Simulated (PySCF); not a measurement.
**One shape, several levels: C2H3Cl3 (1,1,2-trichloroethane)**

We compute a comparison of 6 runs (B3LYP/def2-SVP, CAM-B3LYP/def2-SVP, M06-L/def2-SVP, r2SCAN/def2-SVP, wB97M-V/def2-SVP, wB97X/def2-SVP) of C2H3Cl3 (1,1,2-trichloroethane). Input form: a Python script.

The results are computed with PySCF 2.14.0.

3 further runs of the same task are left out: 3 set aside as unsound or not needed.

### 1 The structure to begin with

The species is C2H3Cl3 (8 atoms), meant as a singlet with charge 0. As SMILES, `ClCC(Cl)Cl`. The coordinates come from a GFN2-xTB relaxation. This is one conformer, not always the lowest.

Bond lengths: Cl1–C2 1.780 Å, C2–C3 1.514 Å, C3–Cl4 1.777 Å, C3–Cl5 1.781 Å, C2–H6 1.091 Å, C2–H7 1.090 Å, C3–H8 1.092 Å. Some angles: Cl1–C2–C3 109.6°, C2–C3–Cl4 110.9°, C2–C3–Cl5 108.8°, Cl4–C3–Cl5 109.5°, Cl1–C2–H6 107.7°, Cl1–C2–H7 107.9°, C3–C2–H6 110.2°, C3–C2–H7 111.1°, C2–C3–H8 112.2°, Cl4–C3–H8 107.6°.

### 2 The energy at B3LYP/def2-SVP (run 1)

job.py reads:

```python
from pyscf import gto, dft

mol = gto.Mole()
mol.atom = '''
Cl      -1.647350      -1.057680       0.886610
C       -0.763990       0.209490       0.002410
C        0.690240      -0.188900      -0.135820
Cl       1.493080      -0.217700       1.448850
Cl       1.508910       0.984340      -1.196910
H       -1.223380       0.307770      -0.981890
H       -0.864280       1.140590       0.560600
H        0.806760      -1.177910      -0.583850
'''
mol.verbose = 3
mol.max_memory = 1860
mol.basis = 'def2-svp'
mol.build()

mf = dft.RKS(mol, xc='b3lyp')
mf.conv_tol = 1e-10
mf.grids.level = 5
mf.kernel()
if not mf.converged:
    mf = mf.newton().run(mf.mo_coeff, mf.mo_occ)

e_tot = mf.e_tot
print('E = %.10f Eh' % e_tot)
```

Command:

```console
$ OMP_NUM_THREADS=1 python job.py
```

Output:

```text
converged SCF energy = -1458.15709770761
E = -1458.1570977076 Eh
```

Wall time 27 s (1 thread of Intel Xeon at 2.70GHz, shared host); peak memory 0.51 GiB.

### 3 A single-point energy at CAM-B3LYP/def2-SVP (run 2)

run.py reads:

```python
from pyscf import gto, dft

molecule = gto.Mole()
molecule.atom = [
    ('Cl', (-1.647350, -1.057680, 0.886610)),
    ('C', (-0.763990, 0.209490, 0.002410)),
    ('C', (0.690240, -0.188900, -0.135820)),
    ('Cl', (1.493080, -0.217700, 1.448850)),
    ('Cl', (1.508910, 0.984340, -1.196910)),
    ('H', (-1.223380, 0.307770, -0.981890)),
    ('H', (-0.864280, 1.140590, 0.560600)),
    ('H', (0.806760, -1.177910, -0.583850)),
]
molecule.max_memory = 1860
molecule.spin = 0
molecule.basis = 'def2-svp'
molecule.verbose = 4
molecule.build()

myscf = dft.RKS(molecule)
myscf.xc = 'cam-b3lyp'
myscf.grids.level = 5
myscf.conv_tol = 1e-10
myscf.kernel()
if not myscf.converged:
    myscf = myscf.newton().run(myscf.mo_coeff, myscf.mo_occ)

energy = myscf.e_tot
print(f'total energy: {energy:.8f} hartree')
```

Command:

```console
$ OMP_NUM_THREADS=1 python run.py
```

Output:

```text
PySCF version 2.14.0

[... 76 lines left out ...]
converged SCF energy = -1458.1073494878
total energy: -1458.10734949 hartree
```

Wall time 41 s (1 thread of Intel Xeon at 2.70GHz, shared host); peak memory 0.51 GiB.

Runs 3 to 4 aren't shown in full; the table further down has their settings and results.

### 4 A single-point energy at wB97M-V/def2-SVP (run 5)

job.py reads:

```python
from pyscf import gto, dft

system = gto.M(
    atom='''
Cl      -1.647350      -1.057680       0.886610
C       -0.763990       0.209490       0.002410
C        0.690240      -0.188900      -0.135820
Cl       1.493080      -0.217700       1.448850
Cl       1.508910       0.984340      -1.196910
H       -1.223380       0.307770      -0.981890
H       -0.864280       1.140590       0.560600
H        0.806760      -1.177910      -0.583850
''',
    max_memory=1860,
    basis='def2-svp',
    charge=0,
    verbose=4,
)

ks = dft.RKS(system, xc='wb97m-v')
ks.grids.level = 5
ks.nlcgrids.level = 1
ks.conv_tol = 1e-10
ks.kernel()
if not ks.converged:
    ks = ks.newton().run(ks.mo_coeff, ks.mo_occ)

energy = ks.e_tot
print('Final energy', energy)
```

Command:

```console
$ OMP_NUM_THREADS=1 python job.py
```

Output:

```text
PySCF version 2.14.0

[... 88 lines left out ...]
converged SCF energy = -1458.01995197226
Final energy -1458.0199519722594
```

Run time: 2.6 min. Hardware: 1 thread of Intel Xeon at 2.70GHz, shared host; peak memory 0.56 GiB.

### 5 The energy at wB97X/def2-SVP (run 6)

input.py reads:

```python
from pyscf import gto, dft

mol = gto.Mole()
mol.atom = '''
Cl    -3.113040    -1.998726     1.675450
C     -1.443732     0.395879     0.004554
C      1.304365    -0.356969    -0.256663
Cl     2.821512    -0.411393     2.737930
Cl     2.851427     1.860133    -2.261832
H     -2.311853     0.581601    -1.855503
H     -1.633252     2.155403     1.059380
H      1.524555    -2.225927    -1.103317
'''
mol.verbose = 3
mol.unit = 'bohr'
mol.basis = 'def2-svp'
mol.max_memory = 1860
mol.build()

mf = dft.RKS(mol)
mf.xc = 'wb97x'
mf.conv_tol = 1e-10
mf.grids.level = 5
mf.kernel()
if not mf.converged:
    mf = mf.newton().run(mf.mo_coeff, mf.mo_occ)

etot = mf.e_tot
print('Final energy', etot)
```

Command:

```console
$ OMP_NUM_THREADS=1 python input.py
```

Output:

```text
converged SCF energy = -1458.10118769983
Final energy -1458.101187699834
```

Wall time 46 s (1 thread of Intel Xeon at 2.70GHz, shared host); peak memory 0.51 GiB.

### 6 Overview of the runs

```tsv
run	level	nlc grid	energy (Eh)	dipole moment (D)	HOMO energy (eV)	LUMO energy (eV)	wall time
1	B3LYP/def2-SVP	–	-1458.157098	1.28	-8.13	0.18	27 s
2	CAM-B3LYP/def2-SVP	–	-1458.107349	1.32	-9.81	1.71	41 s
3	M06-L/def2-SVP	–	-1458.118459	1.41	-7.49	-0.77	52 s
4	r2SCAN/def2-SVP	–	-1457.986484	1.39	-7.47	-0.69	41 s
5	wB97M-V/def2-SVP	1	-1458.019952	1.30	-10.74	2.69	2.6 min
6	wB97X/def2-SVP	–	-1458.101188	1.39	-10.96	2.70	46 s
```

### 7 What came out

| quantity | value |
| --- | --- |
| run 6: total energy | -1458.10119 Eh |
| run 6: dipole moment | 1.39 D |
| run 6: HOMO energy | -10.96 eV |
| run 6: LUMO energy | 2.70 eV |
| run 6: HOMO–LUMO gap | 13.67 eV |

In words: The dipole moment (its size) runs from 1.28 D (B3LYP/def2-SVP) to 1.41 D (M06-L/def2-SVP). The HOMO–LUMO gap runs from 6.72 eV (M06-L/def2-SVP) to 13.67 eV (wB97X/def2-SVP). Totals of different functionals can't be ranked against each other. All runs together took 6 min, the longest 2.6 min.
